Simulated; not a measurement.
# A workflow on C5H12S (tert-amyl mercaptan)

Wanted: a geometry optimisation (singlet C5H12S, HF/STO-3G), then the harmonic vibrations (singlet C5H12S, HF/STO-3G), then the energy (doublet C5H12S+, UHF/STO-3G), then a structure relaxation (doublet C5H12S+, UHF/STO-3G), then a structure relaxation (singlet C5H12S, HF/3-21G), then vibrational wavenumbers (singlet C5H12S, HF/3-21G) of C5H12S. 

The results are computed with an electronic-structure code.

### 1 The structure to begin with

The species is C5H12S (18 atoms), meant as a singlet with charge 0. As SMILES, `CCC(C)(C)S`. Geometry: relaxed at PBE0-D4/def2-TZVP. This is one conformer, not always the lowest. The run starts from this shape.

Some bond lengths: C1–C2 1.517 Å, C2–C3 1.532 Å, C3–C4 1.524 Å, C3–C5 1.521 Å, C3–S6 1.837 Å, C1–H7 1.092 Å, C1–H8 1.092 Å, C1–H9 1.092 Å, C2–H10 1.098 Å, C2–H11 1.094 Å, C4–H12 1.092 Å, C4–H13 1.094 Å, C4–H14 1.093 Å, C5–H15 1.091 Å, C5–H16 1.091 Å, C5–H17 1.095 Å. Some angles: C1–C2–C3 116.5°, C2–C3–C4 108.9°, C2–C3–C5 111.9°, C2–C3–S6 111.3°, C4–C3–C5 109.8°, C4–C3–S6 104.6°, C5–C3–S6 110.0°, C1–C2–H10 109.2°, C1–C2–H11 109.3°, C3–C2–H10 106.9°.

### 2 A geometry optimisation at HF/STO-3G (run 1)

Contents of in.yaml:

```yaml
crystal:
  periodic: [false, false, false]
  atoms:
    - {symbol: C, position_ang: [-0.427530, 0.732120, -1.876320]}
    - {symbol: C, position_ang: [0.494570, -0.068410, -0.976560]}
    - {symbol: C, position_ang: [-0.009790, -0.350710, 0.442370]}
    - {symbol: C, position_ang: [1.022400, -1.202040, 1.172790]}
    - {symbol: C, position_ang: [-0.265080, 0.931280, 1.220620]}
    - {symbol: S, position_ang: [-1.527650, -1.384490, 0.417880]}
    - {symbol: H, position_ang: [-1.369300, 0.205920, -2.047740]}
    - {symbol: H, position_ang: [0.038310, 0.891140, -2.851140]}
    - {symbol: H, position_ang: [-0.655620, 1.716620, -1.461320]}
    - {symbol: H, position_ang: [1.450660, 0.461750, -0.875440]}
    - {symbol: H, position_ang: [0.720390, -1.027920, -1.451430]}
    - {symbol: H, position_ang: [0.700830, -1.424700, 2.192160]}
    - {symbol: H, position_ang: [1.972540, -0.662900, 1.222160]}
    - {symbol: H, position_ang: [1.196730, -2.146490, 0.651740]}
    - {symbol: H, position_ang: [-1.047200, 1.538610, 0.761850]}
    - {symbol: H, position_ang: [-0.573100, 0.705230, 2.242560]}
    - {symbol: H, position_ang: [0.649600, 1.532690, 1.259240]}
    - {symbol: H, position_ang: [-2.370770, -0.447710, -0.043420]}
basis:
  gaussian:
    orbitals: STO-3G
total_charge: 0
hamiltonian:
  xc: hf
relax:
  f_tol: 0.002
output: {orbitals: {seedname: orbitals}}
```

Run with:

```bash
$ dft run in.yaml --threads 1 --pin off --max-ram 3480MiB --events-out events.jsonl --progress --plain --runs-dir runs
```

What it wrote:

```text
Warning: RAYON_NUM_THREADS=1 ignored (pool sized by the plan → 1); use --threads N
The last accepted step is kept in runs//last_step.txt (removed where the run ends without a failure and the disk answers)
[... 74 lines left out ...]
Total energy: -15978.86118214 eV, -587.2123175827 hartree
[... 18 lines left out ...]
Dipole moment:     0.074866     0.195632    -0.032450 e Å
```

Run time: 19 s. Hardware: 1 thread of Arm Neoverse V1, shared host; peak memory 0.11 GiB.

The path in brief:

| step | energy from the first frame kept (eV) | largest force (eV/Å) |
| --- | --- | --- |
| 1 | 0.0000 | 2.1147 |
| 2 | -0.0893 | 0.4688 |
| 3 | -0.0973 | 0.1063 |
| 4 | -0.0983 | 0.0427 |
| 5 | -0.0983 | 0.0091 |
| 6 | -0.0984 | 0.0056 |
| 7 | -0.0984 | 0.0073 |
| 8 | -0.0963 | 0.2898 |
| 9 | -0.0984 | 0.0006 |
| 10 | -0.0984 | 0.0013 |

After the run. Some bond lengths: C1–C2 1.542 Å, C2–C3 1.563 Å, C3–C4 1.553 Å, C3–C5 1.552 Å, C3–S6 1.821 Å, C1–H7 1.085 Å, C1–H8 1.086 Å, C1–H9 1.085 Å, C2–H10 1.089 Å, C2–H11 1.088 Å, C4–H12 1.086 Å, C4–H13 1.086 Å, C4–H14 1.086 Å, C5–H15 1.085 Å, C5–H16 1.086 Å, C5–H17 1.086 Å. Some angles: C1–C2–C3 116.1°, C2–C3–C4 107.6°, C2–C3–C5 110.7°, C2–C3–S6 112.3°, C4–C3–C5 108.6°, C4–C3–S6 106.5°, C5–C3–S6 110.8°, C1–C2–H10 108.6°, C1–C2–H11 108.5°, C3–C2–H10 108.0°.

### 3 Vibrational wavenumbers at HF/STO-3G (run 2)

Contents of input.yaml:

```yaml
basis:
  gaussian:
    orbitals: STO-3G
crystal:
  periodic: [false, false, false]
  atoms:
    - {symbol: C, position_ang: [-0.432429, 0.733139, -1.914337]}
    - {symbol: C, position_ang: [0.506599, -0.064909, -0.987429]}
    - {symbol: C, position_ang: [-0.038973, -0.375256, 0.443572]}
    - {symbol: C, position_ang: [1.034812, -1.217463, 1.184012]}
    - {symbol: C, position_ang: [-0.273170, 0.936777, 1.238496]}
    - {symbol: S, position_ang: [-1.552987, -1.386808, 0.401982]}
    - {symbol: H, position_ang: [-1.360753, 0.198591, -2.087273]}
    - {symbol: H, position_ang: [0.049075, 0.886172, -2.875374]}
    - {symbol: H, position_ang: [-0.668533, 1.707744, -1.500053]}
    - {symbol: H, position_ang: [1.439589, 0.486002, -0.879902]}
    - {symbol: H, position_ang: [0.749454, -1.008685, -1.471960]}
    - {symbol: H, position_ang: [0.713545, -1.446582, 2.195506]}
    - {symbol: H, position_ang: [1.972112, -0.671973, 1.238779]}
    - {symbol: H, position_ang: [1.216177, -2.153224, 0.663739]}
    - {symbol: H, position_ang: [-1.049587, 1.544287, 0.784836]}
    - {symbol: H, position_ang: [-0.573475, 0.713077, 2.257624]}
    - {symbol: H, position_ang: [0.639483, 1.524731, 1.273699]}
    - {symbol: H, position_ang: [-2.370951, -0.405631, 0.034082]}
total_charge: 0
hamiltonian:
  xc: hf
phonons:
  temperatures: {t_min: 298.15, t_max: 298.15, t_step: 1}
```

Run with:

```bash
$ dft run input.yaml --threads 1 --pin off --max-ram 3480MiB --events-out events.jsonl --progress --plain --runs-dir runs
```

What it wrote:

```text
Warning: RAYON_NUM_THREADS=1 ignored (pool sized by the plan → 1); use --threads N
[... 576 lines left out ...]
Total energy: -15978.86117978 eV, -587.2123174957 hartree
[... 18 lines left out ...]
Dipole moment:     0.074867     0.195630    -0.032450 e Å
Vibrations: 91.27 205.43 251.05 265.00 293.66 301.74 328.85 370.62 412.07 434.39 543.14 723.22 923.84 1013.91 1101.72 1122.45 1154.33 1206.51 1211.72 1284.26 1289.97 1453.32 1475.89 1491.19 1570.42 1669.69 1731.84 1743.12 1745.02 1821.86 1832.89 1833.45 1838.55 1841.36 1846.77 1848.68 3279.78 3566.16 3566.54 3575.17 3600.66 3715.24 3747.37 3749.66 3751.47 3752.53 3754.21 3761.71 cm⁻¹, zero-point energy 5.213146 eV
```

It took 2.7 min on 1 thread of Arm Neoverse V1, shared host; peak memory 0.1 GiB.

### 4 The doublet cation: the energy at UHF/STO-3G (run 3)

Contents of job.yaml:

```yaml
crystal:
  periodic: [false, false, false]
  atoms:
    - {symbol: C, position_ang: [-0.432429, 0.733139, -1.914337]}
    - {symbol: C, position_ang: [0.506599, -0.064909, -0.987429]}
    - {symbol: C, position_ang: [-0.038973, -0.375256, 0.443572]}
    - {symbol: C, position_ang: [1.034812, -1.217463, 1.184012]}
    - {symbol: C, position_ang: [-0.273170, 0.936777, 1.238496]}
    - {symbol: S, position_ang: [-1.552987, -1.386808, 0.401982]}
    - {symbol: H, position_ang: [-1.360753, 0.198591, -2.087273]}
    - {symbol: H, position_ang: [0.049075, 0.886172, -2.875374]}
    - {symbol: H, position_ang: [-0.668533, 1.707744, -1.500053]}
    - {symbol: H, position_ang: [1.439589, 0.486002, -0.879902]}
    - {symbol: H, position_ang: [0.749454, -1.008685, -1.471960]}
    - {symbol: H, position_ang: [0.713545, -1.446582, 2.195506]}
    - {symbol: H, position_ang: [1.972112, -0.671973, 1.238779]}
    - {symbol: H, position_ang: [1.216177, -2.153224, 0.663739]}
    - {symbol: H, position_ang: [-1.049587, 1.544287, 0.784836]}
    - {symbol: H, position_ang: [-0.573475, 0.713077, 2.257624]}
    - {symbol: H, position_ang: [0.639483, 1.524731, 1.273699]}
    - {symbol: H, position_ang: [-2.370951, -0.405631, 0.034082]}
basis:
  gaussian: {orbitals: STO-3G}
magnetization: {spin_polarized: true, initial_magnetization: 1}
hamiltonian: {xc: hf}
total_charge: 1
```

Run with:

```bash
$ dft run job.yaml --threads 1 --pin off --max-ram 3480MiB --events-out events.jsonl --progress --plain --runs-dir runs
```

What it wrote:

```text
Warning: RAYON_NUM_THREADS=1 ignored (pool sized by the plan → 1); use --threads N
Functional definition: HF
  name "HF"
  exchange = exact_x
  correlation = 0
626 factors; integrals over basis functions are off by at most 5.0e-5 eV
mean field evaluation 1: about -15971.5660 eV, gradient 1.2e1 eV
mean field evaluation 2: about -15971.9449 eV, gradient 1.2e1 eV
mean field evaluation 4: about -15973.2480 eV, gradient 1.1e0 eV
mean field evaluation 8: about -15973.2716 eV, gradient 1.5e-2 eV
mean field -15973.27156275 eV, -587.0069028587 hartree, gradient 3.9e-5 eV, S^2 0.758470; 0 other end points of the search recorded, 0 dependent functions left out
reference -15973.27156275 eV, -587.0069028587 hartree; 29, 28 occupied and 17, 18 virtual orbitals, 626 factors
Total energy: -15973.27156275 eV, -587.0069028587 hartree
```

It took 0.74 s on 1 thread of Arm Neoverse V1, shared host; peak memory 0.11 GiB.

### 5 The doublet cation: a geometry optimisation at UHF/STO-3G (run 4)

Contents of input.yaml:

```yaml
crystal:
  periodic: [false, false, false]
  atoms:
    - symbol: C
      position_ang: [-0.432429, 0.733139, -1.914337]
    - symbol: C
      position_ang: [0.506599, -0.064909, -0.987429]
    - symbol: C
      position_ang: [-0.038973, -0.375256, 0.443572]
    - symbol: C
      position_ang: [1.034812, -1.217463, 1.184012]
    - symbol: C
      position_ang: [-0.273170, 0.936777, 1.238496]
    - symbol: S
      position_ang: [-1.552987, -1.386808, 0.401982]
    - symbol: H
      position_ang: [-1.360753, 0.198591, -2.087273]
    - symbol: H
      position_ang: [0.049075, 0.886172, -2.875374]
    - symbol: H
      position_ang: [-0.668533, 1.707744, -1.500053]
    - symbol: H
      position_ang: [1.439589, 0.486002, -0.879902]
    - symbol: H
      position_ang: [0.749454, -1.008685, -1.471960]
    - symbol: H
      position_ang: [0.713545, -1.446582, 2.195506]
    - symbol: H
      position_ang: [1.972112, -0.671973, 1.238779]
    - symbol: H
      position_ang: [1.216177, -2.153224, 0.663739]
    - symbol: H
      position_ang: [-1.049587, 1.544287, 0.784836]
    - symbol: H
      position_ang: [-0.573475, 0.713077, 2.257624]
    - symbol: H
      position_ang: [0.639483, 1.524731, 1.273699]
    - symbol: H
      position_ang: [-2.370951, -0.405631, 0.034082]
basis:
  gaussian:
    orbitals: STO-3G
total_charge: 1
magnetization:
  spin_polarized: true
  initial_magnetization: 1
hamiltonian:
  xc: hf
relax: {}
```

Run with:

```bash
$ dft run input.yaml --threads 1 --pin off --max-ram 3480MiB --events-out events.jsonl --progress --plain --runs-dir runs
```

What it wrote, cut to the lines that bear on the results:

```text
Warning: RAYON_NUM_THREADS=1 ignored (pool sized by the plan → 1); use --threads N
[... 1 set-up line as earlier in the session ...]
[... 55 lines left out ...]
Total energy: -15973.44094163 eV, -587.0131274176 hartree
[... 18 lines left out ...]
Dipole moment:    -0.572442    -0.219406     0.189989 e Å
```

It took 17 s on 1 thread of Arm Neoverse V1, shared host; peak memory 0.12 GiB.

Step by step:

| step | energy from the first frame kept (eV) | largest force (eV/Å) |
| --- | --- | --- |
| 1 | 0.0000 | 3.2144 |
| 2 | -0.1012 | 1.4366 |
| 3 | -0.1657 | 0.2776 |
| 4 | -0.1677 | 0.1120 |
| 5 | -0.1683 | 0.0254 |
| 6 | -0.1685 | 0.0310 |
| 7 | -0.1686 | 0.0088 |

After the run. Some bond lengths: C1–C2 1.542 Å, C2–C3 1.562 Å, C3–C4 1.551 Å, C3–C5 1.550 Å, C3–S6 1.901 Å, C1–H7 1.086 Å, C1–H8 1.085 Å, C1–H9 1.085 Å, C2–H10 1.089 Å, C2–H11 1.089 Å, C4–H12 1.086 Å, C4–H13 1.086 Å, C4–H14 1.086 Å, C5–H15 1.086 Å, C5–H16 1.086 Å, C5–H17 1.087 Å. Some angles: C1–C2–C3 116.9°, C2–C3–C4 110.7°, C2–C3–C5 114.0°, C2–C3–S6 107.5°, C4–C3–C5 111.4°, C4–C3–S6 105.2°, C5–C3–S6 107.5°, C1–C2–H10 109.1°, C1–C2–H11 109.8°, C3–C2–H10 105.0°.

### 6 A geometry optimisation at HF/3-21G (run 5)

Contents of input.yaml:

```yaml
crystal:
  periodic: [false, false, false]
  atoms:
    - {symbol: C, position_ang: [-0.427530, 0.732120, -1.876320]}
    - {symbol: C, position_ang: [0.494570, -0.068410, -0.976560]}
    - {symbol: C, position_ang: [-0.009790, -0.350710, 0.442370]}
    - {symbol: C, position_ang: [1.022400, -1.202040, 1.172790]}
    - {symbol: C, position_ang: [-0.265080, 0.931280, 1.220620]}
    - {symbol: S, position_ang: [-1.527650, -1.384490, 0.417880]}
    - {symbol: H, position_ang: [-1.369300, 0.205920, -2.047740]}
    - {symbol: H, position_ang: [0.038310, 0.891140, -2.851140]}
    - {symbol: H, position_ang: [-0.655620, 1.716620, -1.461320]}
    - {symbol: H, position_ang: [1.450660, 0.461750, -0.875440]}
    - {symbol: H, position_ang: [0.720390, -1.027920, -1.451430]}
    - {symbol: H, position_ang: [0.700830, -1.424700, 2.192160]}
    - {symbol: H, position_ang: [1.972540, -0.662900, 1.222160]}
    - {symbol: H, position_ang: [1.196730, -2.146490, 0.651740]}
    - {symbol: H, position_ang: [-1.047200, 1.538610, 0.761850]}
    - {symbol: H, position_ang: [-0.573100, 0.705230, 2.242560]}
    - {symbol: H, position_ang: [0.649600, 1.532690, 1.259240]}
    - {symbol: H, position_ang: [-2.370770, -0.447710, -0.043420]}
basis:
  gaussian: {orbitals: 3-21G.json}
hamiltonian: {xc: hf}
relax: {f_tol: 0.002}
output: {orbitals: {seedname: orbitals}}
```

The basis set 3-21G is read from a file made from the Basis Set Exchange's data (not shown).

Run with:

```bash
$ dft run input.yaml --threads 1 --pin off --max-ram 3480MiB --events-out events.jsonl --progress --plain --runs-dir runs
```

What it wrote, cut to the lines that bear on the results:

```text
Warning: RAYON_NUM_THREADS=1 ignored (pool sized by the plan → 1); use --threads N
[... 1 set-up line as earlier in the session ...]
[... 56 lines left out ...]
Total energy: -16076.77329594 eV, -590.8105213976 hartree
[... 18 lines left out ...]
Dipole moment:     0.260759     0.417237    -0.065980 e Å
```

Wall time 17 s (1 thread of Arm Neoverse V1, shared host); peak memory 0.18 GiB.

Step by step:

| step | energy from the first frame kept (eV) | largest force (eV/Å) |
| --- | --- | --- |
| 1 | 0.0000 | 1.2695 |
| 2 | -0.0626 | 0.7622 |
| 3 | -0.0799 | 0.2644 |
| 4 | -0.0819 | 0.0580 |
| 5 | -0.0820 | 0.0174 |
| 6 | -0.0820 | 0.0024 |
| 7 | -0.0820 | 0.0011 |

After the run. Some bond lengths: C1–C2 1.539 Å, C2–C3 1.540 Å, C3–C4 1.537 Å, C3–C5 1.532 Å, C3–S6 1.907 Å, C1–H7 1.082 Å, C1–H8 1.084 Å, C1–H9 1.083 Å, C2–H10 1.087 Å, C2–H11 1.084 Å, C4–H12 1.083 Å, C4–H13 1.085 Å, C4–H14 1.084 Å, C5–H15 1.082 Å, C5–H16 1.083 Å, C5–H17 1.086 Å. Some angles: C1–C2–C3 116.2°, C2–C3–C4 109.1°, C2–C3–C5 112.5°, C2–C3–S6 110.9°, C4–C3–C5 109.7°, C4–C3–S6 104.6°, C5–C3–S6 109.6°, C1–C2–H10 108.9°, C1–C2–H11 108.9°, C3–C2–H10 106.9°.

### 7 The harmonic vibrations at HF/3-21G (run 6)

Contents of job.yaml:

```yaml
crystal:
  periodic: [false, false, false]
  atoms:
    - {symbol: C, position_ang: [-0.425621, 0.743452, -1.897227]}
    - {symbol: C, position_ang: [0.513101, -0.067649, -0.986450]}
    - {symbol: C, position_ang: [0.004648, -0.346205, 0.440014]}
    - {symbol: C, position_ang: [1.038771, -1.206251, 1.183767]}
    - {symbol: C, position_ang: [-0.262036, 0.940178, 1.228430]}
    - {symbol: S, position_ang: [-1.574279, -1.415032, 0.404354]}
    - {symbol: H, position_ang: [-1.356970, 0.216480, -2.060524]}
    - {symbol: H, position_ang: [0.044071, 0.892110, -2.863184]}
    - {symbol: H, position_ang: [-0.642752, 1.720198, -1.482286]}
    - {symbol: H, position_ang: [1.455554, 0.465902, -0.888041]}
    - {symbol: H, position_ang: [0.726662, -1.018069, -1.461146]}
    - {symbol: H, position_ang: [0.703883, -1.426305, 2.189457]}
    - {symbol: H, position_ang: [1.978694, -0.666336, 1.240427]}
    - {symbol: H, position_ang: [1.210651, -2.141186, 0.663809]}
    - {symbol: H, position_ang: [-1.039287, 1.540013, 0.772524]}
    - {symbol: H, position_ang: [-0.565742, 0.704902, 2.240470]}
    - {symbol: H, position_ang: [0.646922, 1.533685, 1.267523]}
    - {symbol: H, position_ang: [-2.456281, -0.469897, 0.008082]}
basis:
  gaussian:
    orbitals: 3-21G.json
hamiltonian:
  xc: hf
phonons:
  temperatures: {t_min: 298.15, t_max: 298.15, t_step: 1}
```

The basis set 3-21G is read from a file made from the Basis Set Exchange's data (not shown).

Run with:

```bash
$ dft run job.yaml --threads 1 --pin off --max-ram 3480MiB --events-out events.jsonl --progress --plain --runs-dir runs
```

What it wrote:

```text
Warning: RAYON_NUM_THREADS=1 ignored (pool sized by the plan → 1); use --threads N
[... 576 lines left out ...]
Total energy: -16076.77330317 eV, -590.8105216633 hartree
[... 18 lines left out ...]
Dipole moment:     0.260760     0.417237    -0.065980 e Å
Vibrations: 102.55 210.90 257.77 282.08 284.80 319.87 323.64 355.84 391.44 420.66 511.88 591.88 840.69 885.84 915.49 983.75 1045.38 1083.48 1139.05 1177.86 1198.31 1304.74 1326.47 1358.44 1463.85 1516.29 1569.85 1575.94 1590.17 1643.27 1657.46 1660.13 1669.93 1675.28 1679.46 1684.64 2629.38 3187.72 3193.75 3201.48 3208.71 3242.02 3256.25 3260.98 3262.87 3275.78 3279.74 3284.02 cm⁻¹, zero-point energy 4.648277 eV
```

Wall time 3 min (1 thread of Arm Neoverse V1, shared host); peak memory 0.18 GiB.

### 8 Summary of results

| quantity | value |
| --- | --- |
| run 1, HF/STO-3G: total energy at the end | -587.21232 Eh |
| run 1, HF/STO-3G: dipole moment | 1.02 D |
| run 1, HF/STO-3G: HOMO energy | -6.92 eV |
| run 1, HF/STO-3G: LUMO energy | 12.10 eV |
| run 1, HF/STO-3G: HOMO–LUMO gap | 19.03 eV |
| run 2, HF/STO-3G: largest force on an atom | 0.001 eV/Å |
| run 2, HF/STO-3G: lowest harmonic wavenumber | 91 cm⁻¹ |
| run 2, HF/STO-3G: highest harmonic wavenumber | 3762 cm⁻¹ |
| run 2, HF/STO-3G: zero-point energy | 503.0 kJ/mol |
| doublet cation, run 3: total energy | -587.00690 Eh |
| doublet cation, run 3: ⟨S²⟩ | 0.758 |
| doublet cation, run 4: total energy at the end | -587.01313 Eh |
| doublet cation, run 4: ⟨S²⟩ | 0.761 |
| run 5, HF/3-21G: total energy at the end | -590.81052 Eh |
| run 5, HF/3-21G: dipole moment | 2.38 D |
| run 5, HF/3-21G: HOMO energy | -9.60 eV |
| run 5, HF/3-21G: LUMO energy | 5.15 eV |
| run 5, HF/3-21G: HOMO–LUMO gap | 14.75 eV |
| run 6, HF/3-21G: largest force on an atom | 0.001 eV/Å |
| run 6, HF/3-21G: lowest harmonic wavenumber | 103 cm⁻¹ |
| run 6, HF/3-21G: highest harmonic wavenumber | 3284 cm⁻¹ |
| run 6, HF/3-21G: zero-point energy | 448.5 kJ/mol |
| vertical ionisation energy (to the doublet cation) | 5.590 eV |
| adiabatic ionisation energy (to the doublet cation, no zero-point term) | 5.420 eV |

What this shows: Removing an electron at fixed nuclei costs 5.59 eV (129 kcal/mol). In a minimal basis such a difference can be off by several eV, whatever the method. The adiabatic ionisation energy (to the doublet cation, no zero-point term) is 5.42 eV (523 kJ/mol). The optimisation (run 1, HF/STO-3G) took 9 steps and changed the energy by -0.098 eV. Mulliken charges (run 1, HF/STO-3G) run from -0.19 on C5 to +0.09 on S6; they depend strongly on the basis. All 48 modes (run 2, HF/STO-3G) are real, so the shape is a minimum at this level.
